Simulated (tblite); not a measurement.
Compound: C₃H₇NO₂.
Z-matrix (Å and degrees, GFN2-xTB geometry), rows numbered from 1:
```
C 
C   1  1.5233
C   2  1.5234  1  111.90
N   2  1.4864  1  108.02  3  -118.75
O   4  1.2070  2  117.26  1  -119.43
O   4  1.2061  2  117.30  1    60.58
H   1  1.0877  2  109.83  3    60.48
H   1  1.0877  2  110.89  3  -179.16
H   1  1.0863  2  109.80  3   -59.15
H   2  1.0938  1  111.14  3   125.02
H   3  1.0863  2  109.82  1    59.21
H   3  1.0878  2  109.76  1   -60.42
H   3  1.0878  2  110.92  1   179.24
```

Level: GFN2-xTB in tblite, geometry and Hessian alike; calculated harmonic values, unscaled, isolated species. Against measured fundamentals such values can be off by several per cent, at times by over 20. One conformer, not necessarily the lowest.

Harmonic wavenumbers (cm⁻¹): 28.5, 184.2, 217.3, 248.9, 289.3, 335.0, 548.1, 663.8, 720.9, 850.4, 944.7, 955.9, 981.6, 1109.1, 1141.2, 1184.6, 1272.5, 1295.8, 1368.4, 1399.8, 1416.3, 1474.9, 1479.9, 1486.7, 1491.7, 1705.9, 2972.9, 3043.4, 3045.5, 3048.3, 3051.6, 3056.4, 3060.1.

A = 5245, B = 2972, C = 2776 MHz; mass 89.048 u (most abundant isotopes); point group Cs, symmetry number 1.

Problem. Zero-point energy?

Solution. Half the sum of the wavenumbers: 23037 cm⁻¹ = 65.87 kcal/mol.

Problem. What is S at 298.15 K and 1 bar for an ideal gas of classical rigid rotors and harmonic oscillators?

Solution. Translation 39.40, rotation 26.41, vibration 16.66: S = 82.5 cal/(mol K).

Problem. And Cp and H(298.15 K) − H(0)?

Solution. Cp = 25.07 cal/(mol K), of which vibrations give 17.12 (their classical limit is 33 R = 65.6); H(298.15 K) − H(0) = 4.91 kcal/mol without the zero-point energy, 2.54 from vibrations.

Problem. How do the functions run with temperature in this model?

Solution. 
| T (K) | S (cal/(mol K)) | Cp (cal/(mol K)) | H − H(0) (kcal/mol) | G − H(0) (kcal/mol) | ln q(vib) |
| --- | --- | --- | --- | --- | --- |
| 100 | 62.3 | 13.7 | 1.07 | -5.17 | 1.26 |
| 200 | 73.7 | 19.4 | 2.73 | -12.00 | 2.68 |
| 300 | 82.6 | 25.2 | 4.96 | -19.83 | 4.12 |
| 500 | 98.3 | 36.9 | 11.20 | -37.95 | 7.01 |
| 800 | 118.5 | 49.1 | 24.24 | -70.57 | 11.32 |
| 1000 | 130.1 | 54.4 | 34.61 | -95.44 | 14.07 |

q(vib) and H(0) count from the zero-point level.

Problem. Blend soft modes into free rotors: weight 1/[1 + (100 cm⁻¹/ν̃)⁴] for the oscillator and the rest for a rotor with moment μB/(μ + B), μ = h/(8π²ν), B = 10⁻⁴⁴ kg m². What vibrational entropy results?

Solution. 14.86 cal/(mol K) in place of 16.66, which changes −T·S at 298.15 K by +0.54 kcal/mol.

Problem. What must be added to the electronic energy to get the Gibbs energy at 298.15 K and 1 bar?

Solution. ZPE + [H(298.15 K) − H(0)] − T·S = 65.87 + 4.91 − 24.59 = 46.19 kcal/mol.

Hindered rotation and anharmonicity are outside this model. Other conformers, if any are populated, would add a mixing term that is left out.
